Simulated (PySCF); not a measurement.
# Structure from 2D NMR

Compound of formula C3H7NO2. Correlations simulated from computed shifts and couplings:

HSQC (one-bond C–H):
```
  δH    δC  1J(C,H) (Hz)
4.12  80.8           149
1.97  24.5           135
0.95  13.0           134
```

COSY cross peaks (|J| ≥ 2 Hz):
```
  δH    δH  abs. J (Hz)  bonds
4.12  1.97          7.4      3
1.97  0.95          8.2      3
```

HMBC (two and three bonds, |J| ≥ 2.5 Hz):
```
  δH       δC [abs. J in Hz]
4.12              13.0 [6.6]
1.97  80.8 [3.0], 13.0 [3.4]
0.95  80.8 [6.4], 24.5 [3.5]
```

Theoretical values (PySCF): J: B3LYP/pcJ-1 (spin–dipole term only in couplings to heteroatoms), PBE0-D3(BJ)/def2-SVP geometry, σ from GIAO-B3LYP/pcSseg-2. No relativistic terms, single conformer, gas phase, rapidly exchanging positions averaged.

References, each an isolated molecule treated in the same way: TMS for 1H (31.39 ppm) and 13C (179.19 ppm).

Exchangeable hydrogens are left out of these lists, and C,H couplings along chains are those of one rotamer, so weak HMBC peaks may be missing or extra.

Q: Assemble the structure.

A: `[N+](CCC)(=O)[O-]`.

Numbering as in the mapped SMILES `[CH3:1][CH2:2][CH2:3][N+:4](=[O:5])[O-:6]` (H(Xn): hydrogen on atom n).

1. δC 80.8 is C3, an sp3 CH2 bonded to N (δH 4.12).
2. δC 24.5 is C2, an sp3 CH2 (δH 1.97).
3. δC 13.0 is C1, a methyl carbon (δH 0.95).
4. COSY links 4.12–1.97, 1.97–0.95.

This is the structure that produced the data.

Unscaled 3J(H,H) at this level run about 10 % above measured values. Shifts are as computed. Against solution values, carbons near 30 ppm lie about +3 ppm off and those near 130 ppm about +8 ppm. Of 1211 compounds with measured shifts, 218 miss one by over three times the rms of a fit or turn the order of signals round; such compounds aren't used in these exercises. Across freely rotating sp3–sp3 bonds, 3J(H,H) is taken as (2 J gauche + J anti)/3 from the one conformer, which assumes equal rotamer populations.

Wall time of the runs with 13 atoms in the input: B3LYP/pcJ-1 indirect spin-spin coupling, 21 s; B3LYP/pcSseg-2 NMR shielding, 32 s. They ran on one thread of Intel Xeon 6975P-C. Each time covers all that its run computed. The hosts were shared, so the times are rough.
